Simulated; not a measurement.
Saddle point of C$_{2}$H$_{6}$N$_{2}$, closed shell (C₂H₆N₂ (CC(=N)N) → C₂H₆N₂ (CC(=N)N); bonds formed: H1–N5; bonds broken: H1–N2), PBE0-D4/def2-TZVP structure:

H1  (-1.243, -0.461, 1.391)
N2  (0.086, -0.616, 1.380)
C3  (-0.183, -0.084, 0.202)
C4  (0.781, 0.290, -0.869)
N5  (-1.494, 0.078, 0.190)
H6  (0.997, -0.529, 1.807)
H7  (1.695, -0.300, -0.806)
H8  (0.336, 0.155, -1.855)
H9  (1.041, 1.346, -0.766)
H10  (-2.015, 0.121, -0.674)
(Å)

Energies are electronic, without zero-point energy. Barriers and step energies count from the start structure reached by relaxing down the imaginary mode; all methods use the PBE0-D4 structures, on which another method's saddle can fall below an end. Basis: def2-TZVPP, with def2-QZVPP for the basis limit; cores frozen in the correlated methods. B3LYP uses VWN-RPA correlation. Extrapolation: Hartree–Fock as exp(−7.88 √X), correlation as X^−2.97.

```csv
method,barrier (kcal/mol),step energy (kcal/mol)
SPW92,35.41,0.00
PBE-D4,39.58,0.00
BLYP-D4,42.48,0.00
r2SCAN-D4,43.10,0.00
B97M-V,46.37,0.00
PBE0-D4,43.97,0.00
B3LYP-D4,?,0.00
r2SCAN0-D4,46.04,0.00
BHLYP-D4,?,0.00
CAM-B3LYP-D4,46.55,0.00
wB97X-V,46.81,0.00
wB97M-V,46.08,0.00
B2PLYP,45.70,0.00
PBE-QIDH,46.00,0.00
RPA on PBE,45.78,0.01
HF,59.38,0.00
MP2,?,0.00
CCSD,49.40,0.01
CCSD(T),46.78,0.01
```

(1) Fill in the withheld barriers. (To be estimated.)

The T1 diagnostic stays at or below 0.017.

Results:

(1) By the calculation: B3LYP-D4 45.70; BHLYP-D4 50.89; MP2 44.87 kcal/mol. Each is the energy of the saddle less that of the start structure, by the same method.

For comparison, the barrier by CCSD(T) at an estimated basis limit (MP2 extrapolated from triple and quadruple zeta, plus CCSD(T) − MP2 in triple zeta) is 46.27 kcal/mol.

For scale, one of the runs: CCSD(T)/def2-TZVPP, 208 basis functions, launched by `dft run in.yaml --threads 4 --pin off --events-out ev --progress --plain --max-ram 9574MiB`. The run took 52 s on 4 CPU threads of a Oxide Virtual Turin-like (shared host), with 3 GiB of host memory at its peak.
